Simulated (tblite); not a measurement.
Start geometry of `[H]/N=C\[C]1CO1` [radical] from a force field or distance geometry (Å):
```
atom  x, y, z in Å
N1     1.6361    0.6645    0.1564
C2     1.1031   -0.3382   -0.4500
C3    -0.3175   -0.4143   -0.8303
C4    -1.2510    0.0663    0.2798
O5    -1.2110   -1.2424   -0.1832
H6     1.1079    1.5153    0.4167
H7     1.7477   -1.1782   -0.6701
H8    -1.9947    0.7877   -0.0540
H9    -0.8070    0.1453    1.3095
```

Question: What comes out of this run: tblite, GFN2-xTB geometry optimisation, gas phase?

Answer: 
```
atom  x, y, z in Å
N1     1.9722    0.7269   -0.1605
C2     1.2052   -0.2854   -0.4262
C3    -0.1342   -0.3943   -0.1459
C4    -1.4000    0.0574    0.3666
O5    -1.1765   -1.2209   -0.2619
H6     1.4876    1.4944    0.3031
H7     1.6753   -1.1292   -0.9212
H8    -2.0080    0.7461   -0.2082
H9    -1.6081    0.0110    1.4290
```

The energy falls by 84.9 kJ/mol over 39 L-BFGS steps, the largest force on an atom goes from 3.41 to 0.009 eV/Å, and the atoms move by 0.434 Å rms after alignment. The bond that changes most is C2–C3 (ends: carbon bonded to C, N and H; carbon bonded to 2 C and O), which shortens by 0.100 Å. Bonds longer at the end by more than 0.005 Å: 2 of 9; shorter: 5. Among the angles that change most is C2–C3–C4, from 112.7° to 155.0°. Among the dihedrals that turn most is C2–C3–O5–C4, from 98° to 180°. Rotational constants go from 14754, 4082, 3477 to 18252, 3473, 2976 MHz. The orientation of the end geometry is arbitrary; only internal coordinates are fixed.

Hardware: an Arm Neoverse V2 with one thread, no GPU, on a shared host. Cost: under 0.1 s.

Its GFN2-xTB frequencies are all real (lowest 159 cm⁻¹).

One conformer stands for the species.

These are computed values.
